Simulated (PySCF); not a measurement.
Gas-phase reaction: 2 C2H6 + 2 HCHO (formaldehyde) → 2 CH3OH + C4H8 (1-butene)

Method: PySCF energies plus ideal-gas RRHO corrections (1 bar). 'Table' is the NASA 1993 thermochemical table (part measured, part estimated). † marks an energy on the PBE0/def2-TZVP geometry and frequencies; other levels use their own. 6-31G* has spherical d functions here. All species are closed-shell singlets.

Levels: a) LDA/def2-TZVP†; b) HF/6-31G*; c) ωB97M-V/def2-TZVP†.

**Question.** Order the levels by the distance of their ΔH°(298 K) from the table for this reaction, closest first.

**Answer.** c (+13 kJ), a (-43 kJ), b (+76 kJ)

The table gives -18 kJ. The order holds for this reaction alone, and for the 1993 entries, some of which have been revised since.
